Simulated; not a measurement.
in.yaml

```yaml
crystal:
  periodic: [false, false, false]
  atoms:
    - {symbol: Al, position_ang: [0.000021, -0.136638, 2.881445]}
    - {symbol: Ga, position_ang: [0.000052, -0.021326, 0.384016]}
    - {symbol: N, position_ang: [0.000018, -0.338664, -1.338437]}
    - {symbol: H, position_ang: [-0.000090, 0.496627, -1.927023]}
basis:
  gaussian: {orbitals: 6-31G}
magnetization: {spin_polarized: false, initial_magnetization: 2}
correlation: {active_space: {ras: {orbitals: [5, 2, 26], electrons: 12, max_holes: 2, max_particles: 2}, fixed_orbitals: true}}
output: {forces: true}
```

```sh
$ dft run in.yaml --threads 1 --pin off --events-out ev --progress --plain --max-ram 2393MiB
```

The program prints:

```
555 factors; integrals over basis functions are off by at most 2.6e-4 eV
mean field evaluation 1: about -60394.2254 eV, gradient 4.4e1 eV
mean field evaluation 2: about -60394.2747 eV, gradient 4.4e1 eV
mean field evaluation 4: about -60399.3119 eV, gradient 1.9e1 eV
mean field evaluation 8: about -60401.3689 eV, gradient 6.7e-1 eV
mean field evaluation 16: about -60401.4155 eV, gradient 1.9e-5 eV
mean field evaluation 32: about -60395.2724 eV, gradient 2.0e1 eV
mean field evaluation 64: about -60401.6836 eV, gradient 1.7e-1 eV
mean field evaluation 96: about -60401.6995 eV, gradient 2.3e-3 eV
mean field evaluation 128: about -60401.7273 eV, gradient 2.9e-2 eV
mean field evaluation 160: about -60399.9800 eV, gradient 3.8e0 eV
mean field evaluation 192: about -60400.1884 eV, gradient 7.8e-1 eV
mean field evaluation 224: about -60401.7229 eV, gradient 4.4e-1 eV
mean field evaluation 256: about -60401.7274 eV, gradient 6.4e-2 eV
mean field evaluation 288: about -60401.7148 eV, gradient 9.7e-1 eV
mean field evaluation 320: about -60401.4155 eV, gradient 1.4e-4 eV
mean field -60401.72795459 eV, -2219.7225605695 hartree, gradient 1.6e-7 eV, S^2 2.000000; 20 other end points of the search recorded, 0 dependent functions left out
reference -60401.72795459 eV, -2219.7225605695 hartree; 27, 25 occupied and 26, 28 virtual orbitals, 555 factors
state -60405.79551196 eV, -2219.8720405458 hartree
the calculation of the forces begins
Total energy: -60405.79551196 eV, -2219.8720405458 hartree
Atom 0 at     0.000021    -0.136638     2.881445 Å, force     0.002063    -0.067859     1.401291 eV/Å
Atom 1 at     0.000052    -0.021326     0.384016 Å, force    -0.004481     0.370391     3.530577 eV/Å
Atom 2 at     0.000018    -0.338664    -1.338437 Å, force     0.001211    -0.408064    -3.598228 eV/Å
Atom 3 at    -0.000090     0.496627    -1.927023 Å, force     0.001207     0.105532    -1.333640 eV/Å
Dipole moment:     0.199869     0.322643    -0.315093 e Å
```

Forces (eV/Å):
```
Al   0.002 -0.068  1.401
Ga  -0.004  0.370  3.531
N    0.001 -0.408 -3.598
H    0.001  0.106 -1.334
```

Ran on 1 thread of Arm Neoverse V2, shared host: 11 s wall, 0.13 GiB peak host memory.
